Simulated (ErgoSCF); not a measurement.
**H2SO2 (SMILES O=[SH2]=O): levels of theory compared**

Wanted: a comparison of 5 runs (HF/STO-3G, HF/3-21G, HF/def2-SVP, B3LYP/6-31G*, PBE0/def2-SVP) of H2SO2. 

The calculation is run with ErgoSCF 3.8.

### 1 The structure to begin with

The species is H2SO2 (5 atoms), meant as a singlet with charge 0. SMILES: `O=[SH2]=O`. The shape is that of a GFN2-xTB optimisation.

Bond lengths: O1–S2 1.425 Å, S2–O3 1.425 Å, S2–H4 1.399 Å, S2–H5 1.399 Å. Angles: O1–S2–O3 121.4°, O1–S2–H4 107.9°, O1–S2–H5 107.9°, O3–S2–H4 107.9°, O3–S2–H5 107.9°, H4–S2–H5 102.1°.

### 2 A single-point energy at HF/STO-3G (run 1)

File molecule.xyz:

```xyz
5
H2O2S
O     -0.986390     0.275820     1.043450
S      0.013430    -0.014140     0.070290
O      1.269430    -0.576280     0.440760
H     -0.558620    -0.842170    -0.901330
H      0.262150     1.156770    -0.653170
```

File job.ego:

```
set_nthreads(1)
molecule "molecule.xyz"
scf.output_mulliken_pop = 1
scf.use_diagonalization = 1
basis = "STO-3G"
scf.max_number_of_iterations = 120
tmpdir = "."
run "HF"
```

The basis set STO-3G is read from a file made from the Basis Set Exchange's data (not shown).

The run is started by

```bash
$ ergo job.ego
```

Standard output:

```text
[...]
INSC SCF_general constructor, number of basis functions: 21
[...]
INSC Energy   1 =       -503.76183306857
[...]
INDE E_LUMO =          0.33894049593
[...]
INSC Energy  12 =       -541.55897707391  ( diff     -0.000000000000682 )
[...]
RESC CONVERGED after  12 iterations.
RESC FINAL ENERGY:       -541.55897707391
[...]
INSC SCF: dipole_moment_x [atomic units] =      -0.25340029
INSC SCF: dipole_moment_y [atomic units] =       0.26940764
INSC SCF: dipole_moment_z [atomic units] =      -1.32927809
[...]
```

Wall time 1.2 s (1 thread of Arm Neoverse V1, shared host); peak memory 0.26 GiB.

### 3 The energy at HF/3-21G (run 2)

File input.xyz:

```xyz
5
H2O2S
O     -0.986390     0.275820     1.043450
S      0.013430    -0.014140     0.070290
O      1.269430    -0.576280     0.440760
H     -0.558620    -0.842170    -0.901330
H      0.262150     1.156770    -0.653170
```

File input.ego:

```
set_nthreads(1)
molecule "input.xyz"
basis = "3-21G"
scf.max_number_of_iterations = 120
charge = 0
scf.output_mulliken_pop = 1
scf.use_diagonalization = 1
tmpdir = "."
run "HF"
```

The basis set 3-21G is read from a file made from the Basis Set Exchange's data (not shown).

The run is started by

```bash
$ ergo input.ego
```

Standard output:

```text
[...]
INSC SCF_general constructor, number of basis functions: 35
[...]
INSC Energy   1 =       -370.90148450308
[...]
INDE E_LUMO =          0.12957567894
[...]
INSC Energy  13 =       -545.27732442795  ( diff     -0.000000000007049 )
[...]
RESC CONVERGED after  13 iterations.
RESC FINAL ENERGY:       -545.27732442795
[...]
INSC SCF: dipole_moment_x [atomic units] =      -0.32691104
INSC SCF: dipole_moment_y [atomic units] =       0.34753301
INSC SCF: dipole_moment_z [atomic units] =      -1.71485578
[...]
```

It took 1.4 s on 1 thread of Arm Neoverse V1, shared host; peak memory 0.26 GiB.

Runs 3 to 4 aren't shown in full; the table further down has their settings and results.

### 4 The energy at PBE0/def2-SVP (run 5)

File job.ego:

```
# H2O2S, PBE0
set_nthreads(1)
molecule_inline
O   -1.86400695   0.52122426   1.97183472
S    0.02537902  -0.02672073   0.13282885
O    2.39887503  -1.08901137   0.83291569
H   -1.05563881  -1.59147065  -1.70326685
H    0.49539170   2.18597849  -1.23431241
EOF
spin_polarization = 0
scf.output_mulliken_pop = 1
scf.use_diagonalization = 1
scf.max_number_of_iterations = 120
XC.radint = 1e-11
XC.angint = 41
tmpdir = "."
basis = "def2-SVP"
XC.sparse_mode = 0
run "PBE0"
```

The basis set def2-SVP is read from a file made from the Basis Set Exchange's data (not shown).

The run is started by

```bash
$ ergo job.ego
```

Standard output:

```text
[...]
INDF Weighted mixed functional:
[...]
INSC Energy   1 =       -270.15055483192
[...]
INDE E_LUMO =         -0.00624926533
[...]
INSC Energy  13 =       -549.18991318075  ( diff     -0.000000000023647 )
[...]
RESC CONVERGED after  13 iterations.
RESC FINAL ENERGY:       -549.18991318075
[...]
INSC SCF: dipole_moment_x [atomic units] =      -0.24966959
INSC SCF: dipole_moment_y [atomic units] =       0.26542199
INSC SCF: dipole_moment_z [atomic units] =      -1.30964657
[...]
```

Run time: 9.6 s. Hardware: 1 thread of Arm Neoverse V1, shared host; peak memory 0.26 GiB.

### 5 Overview of the runs

| run | level | integration grid | radint | angular grid order | energy (Eh) | dipole moment (D) | wall time |
| --- | --- | --- | --- | --- | --- | --- | --- |
| 1 | HF/STO-3G | – | – | – | -541.558977 | 3.51 | 1.2 s |
| 2 | HF/3-21G | – | – | – | -545.277324 | 4.52 | 1.4 s |
| 3 | HF/def2-SVP | – | – | – | -548.040068 | 4.18 | 8.4 s |
| 4 | B3LYP/6-31G* (spherical functions) | Turbo | 1e-11 | 41 | -549.720133 | 3.28 | 9.3 s |
| 5 | PBE0/def2-SVP | Turbo | 1e-11 | 41 | -549.189913 | 3.46 | 9.6 s |

### 6 What came out

| quantity | value |
| --- | --- |
| run 5: total energy | -549.18991 Eh |
| run 5: dipole moment | 3.46 D |

What this shows: The dipole moment runs from 3.28 D (B3LYP/6-31G*) to 4.52 D (HF/3-21G). The two ends differ in method and basis. Totals of different functionals can't be ranked against each other. In run 1 the basis is minimal, so dipoles, gaps and forces are rough. All runs together took 30 s, the longest 9.6 s.
